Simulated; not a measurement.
Isolated molecules relaxed with PBE0-D4/def2-TZVP; ΔE leaves out vibrations. CBS: MP2 limit from def2 TZ/QZ plus the TZ coupled-cluster correction, frozen cores. This one scheme is used for every species. Functionals use def2-TZVPP. One conformer a species, not always the lowest.

Consider the substitution at a C–N bond: `NC#CN` + CH₃OH → `COC#CN` + NH₃.

```csv
level,ΔE (kcal/mol)
BLYP-D4,6.3
MP2/CBS(def2),6.9
```

Problem. What does CCSD(T)/CBS give? (Best estimate.)

Solution. The calculation gave: +6.5 kcal/mol. The listed levels differ from it by -0.2, 0.4 kcal/mol.

Largest T1 diagnostic among the species: 0.012.

From BLYP to BHLYP (50 % exact exchange), in def2-TZVPP and without D4, ΔE moves by +0.9 kcal/mol. Leaving LDA and LC-ωPBE aside and taking each functional with its dispersion term where it has one, the values, not all of them listed here, spread over 1.6 kcal/mol, from B97M-V to HSE06-D4.

CCSD(T)/CBS has its own doubt, a few kJ/mol and more with outer-core shells, so smaller differences from it don't rank the levels.

Wall times of runs on species here (4 to 10 atoms): BLYP-D4/def2-TZVPP single point (4 runs), 0.46 to 2.3 s each; PBE0-D4/def2-TZVP vibrational analysis (4 runs), 7.5 s to 2.5 min each. They ran on 2 threads of AMD EPYC 7R13 or Arm Neoverse V2 (where recorded). Some hosts were shared with other jobs. The program was a development build.
